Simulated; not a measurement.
A nudged elastic band was laid between two geometries of H₅NOSi (8 atoms, charge 0, multiplicity 1).

Computed with an electronic-structure code, RKS revPBE-D4/def2-SVP.

```yaml
movable_images: 5
climbing_image: yes
spring: 5.0 eV/Å²
optimiser: quadratic models (default)
start_path: through a guess of the saddle point
force_threshold: 0.05 eV/Å
iteration_limit: 60
end_points: relaxed
```

Initial state:

```xyz
8
Properties=species:S:1:pos:R:3
Si 0.357 -0.066 0.024
N 0.755 -0.099 1.718
H 0.069 -0.427 2.402
H 1.348 0.629 2.125
H 1.630 -0.006 -0.760
O -0.502 1.274 -0.555
H -1.412 1.349 -0.216
H -0.424 -1.335 -0.206
```

Final state:

```xyz
8
Properties=species:S:1:pos:R:3
Si 0.048 -0.287 -0.703
N 1.091 -0.074 1.194
H 0.860 -0.758 1.927
H 0.798 0.863 1.513
H 2.114 -0.057 1.084
O -0.602 1.323 -0.557
H -1.433 1.359 -0.050
H -1.055 -1.048 0.122
```

Q: What changes between the two ends?

A: Bonds broken: Si1–H5. Bonds formed: N2–H5.

Q: Give the energies along the band, and the barrier.

A: The forces met the threshold. The highest image is number 3 of 0 to 6, 64.7 kcal/mol above the first end and 31.5 kcal/mol above the last; the last end lies 33.2 kcal/mol above the first. Neighbouring images differ by up to 1.3 eV, so the band resolves the path poorly. A vibrational analysis at the climbing image gives one clearly imaginary mode, 1355i cm⁻¹: a first-order saddle point. The orbitals stay closed-shell, which can raise the energy where a bond breaks towards radicals; this wasn't checked here.

```json
{"image": "0", "path coordinate (Å)": "0.00", "energy (kcal/mol)": "0.0", "Si1–H5 (Å)": "1.50", "N2–H5 (Å)": "2.63"}
{"image": "1", "path coordinate (Å)": "0.56", "energy (kcal/mol)": "5.7", "Si1–H5 (Å)": "1.49", "N2–H5 (Å)": "2.38"}
{"image": "2", "path coordinate (Å)": "1.11", "energy (kcal/mol)": "35.5", "Si1–H5 (Å)": "1.51", "N2–H5 (Å)": "1.91"}
{"image": "3", "path coordinate (Å)": "1.67", "energy (kcal/mol)": "64.7", "Si1–H5 (Å)": "1.66", "N2–H5 (Å)": "1.39"}
{"image": "4", "path coordinate (Å)": "2.41", "energy (kcal/mol)": "37.4", "Si1–H5 (Å)": "2.33", "N2–H5 (Å)": "1.03"}
{"image": "5", "path coordinate (Å)": "3.15", "energy (kcal/mol)": "33.3", "Si1–H5 (Å)": "2.75", "N2–H5 (Å)": "1.03"}
{"image": "6", "path coordinate (Å)": "3.89", "energy (kcal/mol)": "33.2", "Si1–H5 (Å)": "2.74", "N2–H5 (Å)": "1.03"}
```

Q: What is the geometry of the highest image?

A: 
```xyz
8
Properties=species:S:1:pos:R:3
Si 0.296 0.068 -0.337
N 0.880 -0.071 1.498
H 0.487 -0.624 2.281
H 1.387 0.747 1.862
H 1.716 -0.348 0.420
O -0.698 1.431 -0.564
H -1.636 1.278 -0.343
H -0.610 -1.162 -0.286
```

Time of the run: 110 s on 1 thread of Intel(R) Xeon(R) Platinum 8488C (Sapphire Rapids) (shared host), peak memory 0.14 GiB.
